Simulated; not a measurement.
# 2H MoTe₂

Computed with PBE-D4 (PAW).

Cell: relaxed at this level.

```
Property                         Value
-------------------------  -----------
interlayer binding energy  33.4 meV/Å²
layer repeat distance          6.865 Å
gap between the layers         3.234 Å
```

Spin–orbit coupling is not included.
